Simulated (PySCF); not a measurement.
## Computed data sheet: [Cr(CO)4]+ (`[O+]#[C-]->[Cr+](<-[C-]#[O+])(<-[C-]#[O+])<-[C-]#[O+]`) [sextet]

Species: [Cr(CO)4]+, C4CrO4 (charge +1 and sextet state).
SMILES with atom numbers: `[O+:1]#[C-:2]->[Cr+:3](<-[C-:4]#[O+:5])(<-[C-:6]#[O+:7])<-[C-:8]#[O+:9]`

Geometry (PBE0-D3(BJ)/def2-SVP, Å), atoms numbered from 1 in this order:
```xyz
9
C4CrO4 angstrom
O      1.7667    2.6041   -0.9893
C      1.1640    1.7170   -0.6576
Cr     0.0152    0.0071   -0.0035
C     -1.4305    0.6440    1.4677
O     -2.1829    0.9805    2.2295
C      1.3591   -1.4707    0.8216
O      2.0619   -2.2432    1.2330
C     -1.0287   -0.9047   -1.6600
O     -1.5650   -1.3916   -2.5174
```

**PBE0-D3(BJ)/def2-SVP geometry optimisation, gas phase (PySCF)**

| Item | Value |
| --- | --- |
| Rotational constants A, B, C | 0.843, 0.836, 0.811 GHz |

From UKS PBE0, IGLO-III on C O, def2-TZVP with a decontracted core on Cr, non-relativistic, mean-field spin-orbit, GIAO (PySCF):

| Property | Result |
| --- | --- |
| Isotropic g value | 1.9991 |
| Principal g values | 1.9991, 1.9991, 1.9991 |
| Spin squared ⟨S²⟩ | 8.764 |
| Largest Mulliken spin population | 4.74 on Cr3 |
| Largest isotropic hyperfine couplings (means over sets of like nuclei) | 53Cr +31.7 (Cr3), 13C -14.0 (C2/C4/C6/C8), 17O -1.6 (O1/O5/O7/O9) MHz |
| Zero-field splitting D | -0.006 cm⁻¹ |

Monoisotopic mass of the ion (most abundant isotopes, electron mass counted): 163.9196 u.

The rotational constants are those of a nearly oblate symmetric top. With B = h/(8π²I), that is 505.379 GHz u Å² over I, the principal moments of inertia are 599.7, 604.2 and 623.0 u Å² (most abundant isotopes). ⟨S²⟩ is 0.014 above the pure-spin value S(S + 1) = 8.75. g_iso is shifted by about -3230 ppm from the free-electron value 2.002319; the principal values span 0.0000.

Of two timed runs behind this (inputs of 9 atoms), the shorter took 3.4 min of wall time and the longer 5.8 min, on one thread of AMD EPYC 9R45. Among them: PBE0-D3(BJ)/def2-SVP geometry optimisation, 3.4 min. The hosts were shared with other jobs, which can slow a run.
